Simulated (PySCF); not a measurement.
One of the candidates below gave these computed data.

| technique | computed result |
| --- | --- |
| NMR, other nuclei | isotropic shieldings of nuclei other than C and H, by class: 290 (1 F) ppm [GIAO PBE0/pcSseg-1] |
| 13C NMR | chemical shifts (computed TMS as zero) by class: 171.6 (1 C), 136.5 (1 C), 132.9 (1 C), 131.4 (1 C), 129.0 (1 C), 120.8 (1 C), 18.5 (1 C) ppm [GIAO PBE0/pcSseg-1] |
| Dipole | 1.27 D [PBE0/pcSseg-1] |
| 1H NMR | chemical shifts (computed TMS as zero) by class: 7.50 (1 H), 7.47 (1 H), 7.30 (1 H), 7.30 (1 H), 2.47 (3 H) ppm [GIAO PBE0/pcSseg-1] |
| Rotational structure | rotational constants A, B, C: 3.266, 2.203, 1.327 GHz [GFN2-xTB] |

Gas-phase values; electronic properties from PySCF, density fitting. Levels stand in brackets. Isolated species at its GFN2-xTB geometry, gas phase. NMR classes are plain means over equivalent atoms (diastereotopic ones count apart unless rotation or inversion swaps them), as if these changed places fast.

**Question.** Which candidate is it?
A. `Fc1cccnc1`
B. `Cc1ccc(F)cc1`
C. `Cc1ccccc1F`
D. `Fc1ccccc1`

**Answer.** C. It is `Cc1ccccc1F`. Numbering: `[CH3:1][c:2]1[cH:3][cH:4][cH:5][cH:6][c:7]1[F:8]`. Its formula, C7H7F, gives 4 degrees of unsaturation: 1 ring and 3 π bonds in the structure found (Kekulé form). 7 carbons fall into 7 classes; from least to most shielded: aromatic C–F carbon [C7] (171.6 ppm), aromatic CH carbon [C3] (136.5 ppm), aromatic CH carbon [C5] (132.9 ppm), substituted aromatic carbon [C2] (131.4 ppm), aromatic CH carbon [C4] (129.0 ppm), aromatic CH carbon [C6] (120.8 ppm), benzylic-type carbon [C1] (18.5 ppm). Hydrogen classes from least to most shielded: 1 H on an aromatic CH carbon, C3 (7.50 ppm), 1 H on an aromatic CH carbon, C5 (7.47 ppm), 1 H on an aromatic CH carbon, C4 (7.30 ppm), 1 H on an aromatic CH carbon, C6 (7.30 ppm), 3 H on a benzylic-type carbon, C1 (2.47 ppm, a mean of values up to 0.7 ppm apart in this geometry). The other shieldings belong to: 290 ppm, aryl fluorine [F8]. By its constants the optimised geometry is an asymmetric top.

The others, at the same levels:
- `Cc1ccc(F)cc1` fails: it has 5 carbon classes against 7; its computed 13C shifts are 171.1 (1 C), 138.4 (1 C), 135.7 (2 C), 121.2 (2 C), 23.4 (1 C) ppm, 1H shifts are 7.46 (2 H), 7.27 (2 H), 2.47 (3 H) ppm and rotational constant A is 5.566 GHz (against 3.266 GHz).
- `Fc1ccccc1` fails: it has 5 hydrogens where the 1H data count 7; its computed 13C shifts are 173.1 (1 C), 135.7 (2 C), 128.9 (1 C), 121.4 (2 C) ppm, 1H shifts are 7.66 (2 H), 7.39 (1 H), 7.37 (2 H) ppm and rotational constant A is 5.736 GHz (against 3.266 GHz).
- `Fc1cccnc1` fails: it has 4 hydrogens where the 1H data count 7; its computed 13C shifts are 169.3 (1 C), 151.1 (1 C), 144.5 (1 C), 129.3 (1 C), 128.7 (1 C) ppm, 1H shifts are 8.90 (1 H), 8.79 (1 H), 7.64 (1 H), 7.45 (1 H) ppm and rotational constant A is 5.913 GHz (against 3.266 GHz).

Timing: 4 timed runs behind this (PBE0/pcSseg-1 NMR shielding; inputs of 11 to 15 atoms) needed 10 to 20 s of wall time each, on one thread (processor not recorded).
